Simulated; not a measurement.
Molecular dynamics of AlH₃OSi

Input file:

```yaml
crystal:
  periodic: [false, false, false]
  atoms:
    - { symbol: O, position_ang: [-0.862297, -0.702528, -0.197684] }
    - { symbol: Al, position_ang: [0.795918, -1.106175, 0.297343] }
    - { symbol: Si, position_ang: [-0.232575, 0.876716, -0.137487] }
    - { symbol: H, position_ang: [1.493718, -2.425401, 0.481211] }
    - { symbol: H, position_ang: [-0.13918, 1.531198, -1.4689] }
    - { symbol: H, position_ang: [-0.918395, 1.732954, 0.85104] }
basis:
  gaussian: { orbitals: cc-pVDZ }
hamiltonian:
  xc: cam_b3lyp
  dispersion: d4
md:
  timestep: 0.25
  n_steps: 150
  ensemble: nvt_nose_hoover
  temperature: 300.0
  initial_velocities: maxwell_boltzmann
  seed: 376955
scf:
  lower_state_search: "off"
```

Run as:

```bash
$ dft run input.yaml --threads 1 --pin off --max-ram 2048MiB --backend cpu --events-out ev --progress --plain --runs-dir out
```

It goes on from the last frame of an earlier run, with new velocities.

Output, in part (one step line in 6, the closing report, with atoms numbered from 0):

```
md step     0: t =     0.00 fs  T =   300.0 K  F+E_penalty+E_count = -16569.87540008 eV  E_kin = 0.155112 eV  conserved = -16569.72028808 eV  (14 SCF iters)
md step     6: t =     1.50 fs  T =   323.1 K  F+E_penalty+E_count = -16569.88739593 eV  E_kin = 0.167074 eV  conserved = -16569.72032051 eV  (15 SCF iters)
md step    12: t =     3.00 fs  T =   313.4 K  F+E_penalty+E_count = -16569.88235871 eV  E_kin = 0.162049 eV  conserved = -16569.72030231 eV  (15 SCF iters)
md step    18: t =     4.50 fs  T =   282.6 K  F+E_penalty+E_count = -16569.86642235 eV  E_kin = 0.146114 eV  conserved = -16569.72029276 eV  (15 SCF iters)
md step    24: t =     6.00 fs  T =   240.7 K  F+E_penalty+E_count = -16569.84474966 eV  E_kin = 0.124443 eV  conserved = -16569.72028659 eV  (14 SCF iters)
md step    30: t =     7.50 fs  T =   196.8 K  F+E_penalty+E_count = -16569.82201622 eV  E_kin = 0.101747 eV  conserved = -16569.72025582 eV  (14 SCF iters)
md step    36: t =     9.00 fs  T =   180.3 K  F+E_penalty+E_count = -16569.81344102 eV  E_kin = 0.093212 eV  conserved = -16569.72023675 eV  (14 SCF iters)
md step    42: t =    10.50 fs  T =   207.5 K  F+E_penalty+E_count = -16569.82751788 eV  E_kin = 0.107293 eV  conserved = -16569.72027069 eV  (14 SCF iters)
md step    48: t =    12.00 fs  T =   244.2 K  F+E_penalty+E_count = -16569.84646867 eV  E_kin = 0.126243 eV  conserved = -16569.72033351 eV  (14 SCF iters)
md step    54: t =    13.50 fs  T =   231.8 K  F+E_penalty+E_count = -16569.83999692 eV  E_kin = 0.119840 eV  conserved = -16569.72034204 eV  (15 SCF iters)
md step    60: t =    15.00 fs  T =   168.5 K  F+E_penalty+E_count = -16569.80712690 eV  E_kin = 0.087122 eV  conserved = -16569.72026541 eV  (14 SCF iters)
md step    66: t =    16.50 fs  T =   130.8 K  F+E_penalty+E_count = -16569.78750392 eV  E_kin = 0.067619 eV  conserved = -16569.72021454 eV  (15 SCF iters)
md step    72: t =    18.00 fs  T =   169.2 K  F+E_penalty+E_count = -16569.80733726 eV  E_kin = 0.087491 eV  conserved = -16569.72026317 eV  (15 SCF iters)
md step    78: t =    19.50 fs  T =   236.4 K  F+E_penalty+E_count = -16569.84199846 eV  E_kin = 0.122219 eV  conserved = -16569.72034061 eV  (15 SCF iters)
md step    84: t =    21.00 fs  T =   250.9 K  F+E_penalty+E_count = -16569.84933849 eV  E_kin = 0.129733 eV  conserved = -16569.72035713 eV  (15 SCF iters)
md step    90: t =    22.50 fs  T =   191.0 K  F+E_penalty+E_count = -16569.81812562 eV  E_kin = 0.098763 eV  conserved = -16569.72029592 eV  (14 SCF iters)
md step    96: t =    24.00 fs  T =   114.6 K  F+E_penalty+E_count = -16569.77843184 eV  E_kin = 0.059278 eV  conserved = -16569.72022116 eV  (15 SCF iters)
md step   102: t =    25.50 fs  T =    97.2 K  F+E_penalty+E_count = -16569.76930915 eV  E_kin = 0.050278 eV  conserved = -16569.72020195 eV  (15 SCF iters)
md step   108: t =    27.00 fs  T =   158.2 K  F+E_penalty+E_count = -16569.80072675 eV  E_kin = 0.081784 eV  conserved = -16569.72026010 eV  (14 SCF iters)
md step   114: t =    28.50 fs  T =   237.7 K  F+E_penalty+E_count = -16569.84169163 eV  E_kin = 0.122920 eV  conserved = -16569.72035164 eV  (14 SCF iters)
md step   120: t =    30.00 fs  T =   246.5 K  F+E_penalty+E_count = -16569.84590515 eV  E_kin = 0.127455 eV  conserved = -16569.72037273 eV  (15 SCF iters)
md step   126: t =    31.50 fs  T =   172.1 K  F+E_penalty+E_count = -16569.80703706 eV  E_kin = 0.089001 eV  conserved = -16569.72026121 eV  (15 SCF iters)
md step   132: t =    33.00 fs  T =   127.3 K  F+E_penalty+E_count = -16569.78355910 eV  E_kin = 0.065838 eV  conserved = -16569.72016157 eV  (14 SCF iters)
md step   138: t =    34.50 fs  T =   205.4 K  F+E_penalty+E_count = -16569.82373992 eV  E_kin = 0.106197 eV  conserved = -16569.72024423 eV  (14 SCF iters)
md step   144: t =    36.00 fs  T =   328.7 K  F+E_penalty+E_count = -16569.88718082 eV  E_kin = 0.169975 eV  conserved = -16569.72037615 eV  (15 SCF iters)
md step   150: t =    37.50 fs  T =   366.0 K  F+E_penalty+E_count = -16569.90582394 eV  E_kin = 0.189235 eV  conserved = -16569.72037704 eV  (15 SCF iters)
Total energy: -16569.90594536 eV, -608.9328120063 hartree
Atom 0 at    -0.852609    -0.753809    -0.190701 Å, force    -0.171353     0.739500    -0.199096 eV/Å
Atom 1 at     0.781856    -1.116201     0.287467 Å, force     0.451828    -0.183462     0.199950 eV/Å
Atom 2 at    -0.221197     0.912494    -0.144884 Å, force    -0.162629    -0.610010     0.317954 eV/Å
Atom 3 at     1.521371    -2.468435     0.708895 Å, force    -0.122899     0.234985    -0.137004 eV/Å
Atom 4 at    -0.285332     1.683223    -1.432781 Å, force    -0.070384    -0.147918     0.100786 eV/Å
Atom 5 at    -0.894280     1.709414     0.946851 Å, force     0.075437    -0.033095    -0.282589 eV/Å
Dipole moment:     0.399698    -0.004818     0.068034 e Å
```

The run went to its last step. The conserved energy stayed within 0.021 meV per atom of its start (net change -0.015 meV per atom), so the integration is sound. The mean temperature of the second half is 32 % below the set value. A run of 0.037 ps of so small a system gives no equilibrium averages.

The same pairs are bonded in the first frame and the last. Pairs count as bonded within 1.25 times the sum of covalent radii (0.12 Å more for H–H).

Last frame:

```xyz
6
Properties=species:S:1:pos:R:3
O -0.853 -0.754 -0.191
Al 0.782 -1.116 0.287
Si -0.221 0.912 -0.145
H 1.521 -2.468 0.709
H -0.285 1.683 -1.433
H -0.894 1.709 0.947
```

Time of the run: 4.3 min on 1 thread of Arm Neoverse V1, on a shared host, peak memory 0.12 GiB.
